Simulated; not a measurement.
## Molecular dynamics, step by step

C3H7F (SMILES C=C.CF), closed shell, PBE0-D4/def2-SVP. Settings (timestep in fs, temperature in K; T counts 27 degrees of freedom):

```yaml
hamiltonian: {xc: pbe0, dispersion: d4}
md: {n_steps: 30, timestep: 0.25, temperature: 300, ensemble: nve, seed: 848, initial_velocities: maxwell_boltzmann}
```

Start (the SMILES describes the start alone):

```csv
atom,x (Å),y (Å),z (Å)
C1,0.6447,0.2911,-1.6562
C2,-0.5838,-0.2001,-1.6896
H3,1.3731,-0.0666,-0.9364
H4,0.9698,1.0628,-2.3460
H5,-1.3179,0.1470,-2.4091
H6,-0.8978,-0.9745,-0.9981
C7,-0.0599,0.0017,2.0342
F8,0.4199,-1.1470,1.4397
H9,0.7145,0.4125,2.6858
H10,-0.9463,-0.2481,2.6217
H11,-0.3161,0.7212,1.2542
```

| step | time (fs) | potential energy less the start (meV) | kinetic energy (meV) | T (K) |
| --- | --- | --- | --- | --- |
| 0 | 0.00 | 0.0 | 349.0 | 300 |
| 2 | 0.50 | 11.4 | 337.7 | 290 |
| 4 | 1.00 | 38.0 | 311.2 | 267 |
| 6 | 1.50 | 73.5 | 275.8 | 237 |
| 8 | 2.00 | 109.9 | 239.5 | 206 |
| 10 | 2.50 | 140.7 | 208.7 | 179 |
| 12 | 3.00 | 162.7 | 186.7 | 160 |
| 14 | 3.50 | 176.5 | 172.9 | 149 |
| 16 | 4.00 | 184.7 | 164.6 | 141 |
| 18 | 4.50 | 191.1 | 158.2 | 136 |
| 20 | 5.00 | 198.5 | 150.8 | 130 |
| 22 | 5.50 | 208.3 | 140.9 | 121 |
| 24 | 6.00 | 220.6 | 128.7 | 111 |
| 26 | 6.50 | 233.6 | 115.7 | 99 |
| 28 | 7.00 | 244.3 | 105.1 | 90 |
| 30 | 7.50 | 248.6 | 100.9 | 87 |

Step 20, positions (Å) and forces (eV/Å):

```tsv
atom	x	y	z	Fx	Fy	Fz
C1	0.648	0.280	-1.660	0.972	1.460	0.295
C2	-0.584	-0.221	-1.692	-0.112	0.154	0.336
H3	1.444	0.058	-0.913	-0.723	-0.511	-0.305
H4	0.953	1.172	-2.262	-0.383	-0.789	-0.083
H5	-1.336	0.188	-2.389	0.201	-0.296	0.164
H6	-0.901	-0.960	-0.940	0.057	-0.038	-0.357
C7	-0.043	-0.006	2.048	-0.549	0.018	-0.822
F8	0.404	-1.134	1.431	0.247	-0.713	-0.238
H9	0.799	0.385	2.656	-0.704	0.106	0.250
H10	-1.010	-0.260	2.557	0.822	0.367	0.339
H11	-0.309	0.696	1.228	0.172	0.242	0.421
```

Step 26, positions (Å) and forces (eV/Å):

```csv
atom,x,y,z,Fx,Fy,Fz
C1,0.653,0.281,-1.660,-0.174,0.823,0.406
C2,-0.583,-0.227,-1.691,-0.369,0.427,0.116
H3,1.434,0.078,-0.920,-0.247,-0.720,0.134
H4,0.930,1.168,-2.233,-0.111,-0.076,-0.657
H5,-1.355,0.200,-2.397,0.760,-0.630,0.673
H6,-0.904,-0.967,-0.926,0.152,0.157,-0.624
C7,-0.042,-0.010,2.049,0.273,0.760,-1.069
F8,0.400,-1.131,1.428,0.302,-0.873,-0.289
H9,0.809,0.388,2.666,-0.986,-0.076,0.005
H10,-0.990,-0.246,2.547,0.154,0.137,0.709
H11,-0.303,0.705,1.229,0.245,0.071,0.597
```

Step 28, positions (Å) and forces (eV/Å):

| atom | x | y | z | Fx | Fy | Fz |
| --- | --- | --- | --- | --- | --- | --- |
| C1 | 0.655 | 0.283 | -1.660 | -0.606 | 0.554 | 0.425 |
| C2 | -0.583 | -0.229 | -1.690 | -0.322 | 0.511 | 0.083 |
| H3 | 1.429 | 0.081 | -0.923 | -0.055 | -0.774 | 0.298 |
| H4 | 0.922 | 1.165 | -2.225 | -0.008 | 0.195 | -0.844 |
| H5 | -1.359 | 0.201 | -2.397 | 0.837 | -0.677 | 0.736 |
| H6 | -0.904 | -0.969 | -0.924 | 0.165 | 0.171 | -0.651 |
| C7 | -0.041 | -0.011 | 2.049 | 0.511 | 0.941 | -1.125 |
| F8 | 0.399 | -1.130 | 1.427 | 0.314 | -0.907 | -0.302 |
| H9 | 0.808 | 0.389 | 2.670 | -0.987 | -0.111 | -0.035 |
| H10 | -0.982 | -0.240 | 2.546 | -0.095 | 0.052 | 0.819 |
| H11 | -0.300 | 0.709 | 1.231 | 0.246 | 0.045 | 0.595 |

Last step (30):

```xyz
11
angstrom
C 0.6570 0.2837 -1.6597
C -0.5827 -0.2308 -1.6896
H 1.4234 0.0830 -0.9247
H 0.9132 1.1626 -2.2203
H -1.3600 0.2012 -2.3950
H -0.9039 -0.9699 -0.9238
C -0.0400 -0.0122 2.0491
F 0.3974 -1.1296 1.4261
H 0.8045 0.3893 2.6739
H -0.9744 -0.2343 2.5478
H -0.2966 0.7130 1.2357
```

The run took about 28 s on 4 CPU threads of an Arm Neoverse V2 (shared host).
